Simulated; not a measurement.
# C5HN: the cost of one run

Program: an electronic-structure code. Level of theory: the levels named in each step. These are calculated values, not measurements.

## Step 1: The starting structure

Bond lengths: C1–C2 1.207 Å, C2–C3 1.350 Å, C3–C4 1.217 Å, C4–C5 1.355 Å, C5–N6 1.151 Å, C1–H7 1.049 Å. Angles: C1–C2–C3 180.0°, C2–C1–H7 180.0°, C2–C3–C4 180.0°, C3–C4–C5 180.0°, C4–C5–N6 180.0°.

Coordinates:

```xyz
7

C     0.0000    0.0000   -2.5564
C     0.0000    0.0000   -1.3498
C     0.0000    0.0000    0.0001
C     0.0000    0.0000    1.2166
C     0.0000    0.0000    2.5719
N     0.0000    0.0000    3.7228
H     0.0000    0.0000   -3.6052
```

## Step 2: A rough first relaxation, PBE-D4/def2-SVP

This run stands in another session on the same molecule. It ended at:

```xyz
7

C     0.0000    0.0000   -2.5923
C     0.0000    0.0000   -1.3603
C     0.0000    0.0000   -0.0012
C     0.0000    0.0000    1.2385
C     0.0000    0.0000    2.6038
N     0.0000    0.0000    3.7855
H     0.0000    0.0000   -3.6739
```

## Step 3: Relaxation, HF/STO-3G

input.yaml

```yaml
crystal:
  periodic: [false, false, false]
  atoms:
    - { symbol: C, position_ang: [0.0, 0.0, -2.59231385] }
    - { symbol: C, position_ang: [0.0, 0.0, -1.36028105] }
    - { symbol: C, position_ang: [0.0, 0.0, -0.00124944] }
    - { symbol: C, position_ang: [0.0, 0.0, 1.2385369] }
    - { symbol: C, position_ang: [0.0, 0.0, 2.60375775] }
    - { symbol: "N", position_ang: [0.0, 0.0, 3.785451] }
    - { symbol: H, position_ang: [0.0, 0.0, -3.67390133] }
basis:
  gaussian: { orbitals: STO-3G }
hamiltonian:
  xc: hf
relax:
  f_tol: 0.002
  max_steps: 150
```

The run is started by

```sh
$ dft run input.yaml --threads 2 --pin off --max-ram 5120MiB --backend cpu --events-out ev --progress --plain --runs-dir out
```

**Question.** How long does this run take on 2 threads of Intel Xeon Platinum 8488C (Sapphire Rapids), shared host, and how much memory does it need?

About 1.5 s, with a peak of 0.11 GiB.
